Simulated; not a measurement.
System: spinel ZnGa2O4. Method: PBE-D4 (PAW).

Numerical settings: plane-wave cutoff 520 eV, 8×8×8 k mesh, Fermi–Dirac smearing 0.01 eV, scalar-relativistic PAW data made under PBE.

Cell (relaxed at this level):

```
CELL_PARAMETERS angstrom
      0.00000     4.18897     4.18897
      4.18897     0.00000     4.18897
      4.18897     4.18897     0.00000
ATOMIC_POSITIONS crystal
  Zn 0.00000 0.00000 0.00000
  Zn 0.25000 0.25000 0.25000
  Ga 0.62500 0.12500 0.62500
  Ga 0.12500 0.62500 0.62500
  Ga 0.62500 0.62500 0.12500
  Ga 0.62500 0.62500 0.62500
  O  0.38628 0.84117 0.38628
  O  0.40883 0.86372 0.86372
  O  0.38628 0.38628 0.84117
  O  0.86372 0.40883 0.86372
  O  0.38628 0.38628 0.38628
  O  0.86372 0.86372 0.86372
  O  0.84117 0.38628 0.38628
  O  0.86372 0.86372 0.40883
```

**Question.** Give the computed bulk modulus B0, band gap, smallest direct gap on the k points sampled and pressure derivative B′ of the bulk modulus.

**Answer.** 
* **bulk modulus B0**: 179 GPa
* **band gap**: 2.50 eV (indirect)
* **smallest direct gap on the k points sampled**: 2.68 eV
* **pressure derivative B′ of the bulk modulus**: 4.5

Note: the bulk modulus comes from volumes at which shape and atoms were relaxed.

Spin–orbit coupling is not included.

Static lattice: no zero-point or thermal effects.

The result took about 12 core-minutes (a rough figure).
